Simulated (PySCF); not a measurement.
Gas-phase reaction: 3 (CH₃)₂SiCl₂ + C₃H₄ (allene) → CH₃SiH₃ + 3 t-C₂H₂Cl₂ + 2 CH₃SiH₂

Energies from PySCF (xtb for GFN2), thermal terms from the rigid-rotor harmonic-oscillator model, ideal gas at 1 bar. † marks an energy on the PBE0/def2-TZVP geometry and frequencies; other levels use their own. MP2 freezes the core. Open shells (unrestricted): CH₃SiH₂ (multiplicity 2); the rest are closed-shell singlets. GFN2 has no spin-polarisation term. B3LYP is the form with VWN-RPA correlation. CH₃SiH₂: computed as isolated molecules; such fragments, hydroxides, amides, oligomers or adducts are transient or little studied in the gas. MP2 isn't extrapolated to the basis-set limit.

GFN2-xTB gives ΔH°(298 K) = 1005 kJ.

Task: What do LDA/def2-TZVP†, MP2/def2-SVP†, B3LYP/def2-TZVP† give?

Result: LDA/def2-TZVP†: 1452 kJ; MP2/def2-SVP†: 1419 kJ; B3LYP/def2-TZVP†: 1379 kJ. For scale, ΔH°(298 K) is 1005 kJ at this level, 1493 kJ at ωB97M-V/def2-TZVP†, and runs from 1005 to 1493 kJ over the 19 levels computed († marks an energy on the PBE0/def2-TZVP geometry).
